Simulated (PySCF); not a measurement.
C2H4O2, SMILES OC(=O)C (connectivity only; charge and spin as stated), charge +1, multiplicity 2. Atoms are numbered in the order given.

```xyz
8

C      0.3179     1.3561     0.0000
C     -0.0543    -0.0905     0.0000
O      0.8545    -0.9963     0.0000
O     -1.2788    -0.3453     0.0000
H     -0.5613     2.0169     0.0000
H      0.9227     1.5226     0.9110
H      0.9227     1.5226    -0.9110
H      0.5282    -1.9233     0.0000
```
Charge +1, spin multiplicity 2.

The structure is a stationary point at B3LYP-D3(BJ)/def2-SVP. The multiplicity is an assumed one; other spin states were not compared. One conformer was computed; it need not be the lowest.

Two levels are set side by side: PBE/pcH-1 (PySCF) and PBE0/pcH-1 (PySCF). Contact hyperfine couplings, same geometry. Differences are taken from unrounded values.

```csv
quantity,PBE0
"A(iso) of 13C, atom C1 (MHz)",19.4
"A(iso) of 13C, atom C2 (MHz)",-31.8
"A(iso) of 17O, atom O3 (MHz)",2.8
"A(iso) of 17O, atom O4 (MHz)",-46.7
"A(iso) of 1H, atom H5 (MHz)",16.8
"A(iso) of 1H, atom H6 (MHz)",31.5
"A(iso) of 1H, atom H7 (MHz)",31.5
"A(iso) of 1H, atom H8 (MHz)",-5.8
```

Q: What does PBE give, and how far is it from PBE0? (An estimate is asked for; the answer gives what the named calculation found.)

A: 
```tsv
quantity	PBE	PBE minus PBE0
A(iso) of 13C, atom C1 (MHz)	14.6	-4.8
A(iso) of 13C, atom C2 (MHz)	-17.6	14.2
A(iso) of 17O, atom O3 (MHz)	5.2	2.4
A(iso) of 17O, atom O4 (MHz)	-27.5	19.1
A(iso) of 1H, atom H5 (MHz)	33.1	16.3
A(iso) of 1H, atom H6 (MHz)	51.8	20.3
A(iso) of 1H, atom H7 (MHz)	51.8	20.3
A(iso) of 1H, atom H8 (MHz)	-6.4	-0.6
```

Rough cost on one machine, each run with all the roots and properties that it gave: PBE0 against PBE within a factor of 2.
